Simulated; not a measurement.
Reactions of C5H7N, SMILES `CC1=CN=CC1`.

Computed with an electronic-structure code on PBE0-D4/def2-TZVP structures; ΔE is electronic, products minus reactants. CBS: MP2 limit from def2 TZ/QZ plus the TZ coupled-cluster correction, frozen cores. This one scheme is used for every species, atoms too. No spin–orbit coupling; open shells (•) take unrestricted orbitals. Spin–orbit coupling would lower the free atoms: a little for C. Each species was taken in one conformer, which may not be the lowest.

(1) Order these by ΔE at CCSD(T)/CBS, lowest first. (Best estimate.)
A. `CC1=CN=CC1` → `C=CC=CC=N`
B. `CC1=CN=CC1` → 5 C• + 7 H• + N•
C. `CC1=CN=CC1` → `Cn1cccc1`
D. `CC1=CN=CC1` → `Cc1cc[nH]c1`
E. `CC1=CN=CC1` → `C#CC(N)C=C`

Largest T1 diagnostic: 0.012, for `C=CC=CC=N`.

## Answers

(1) D (-15.3 kcal/mol), C (-9.4 kcal/mol), A (+13.3 kcal/mol), E (+40.7 kcal/mol), B (+1349.6 kcal/mol).

Wall times of runs on species here: PBE0-D4/def2-TZVP vibrational analysis (2 runs), 3.4 to 3.7 min each. They ran on 4 threads of Arm Neoverse V1 or Arm Neoverse V2. Shared hosts; development build.
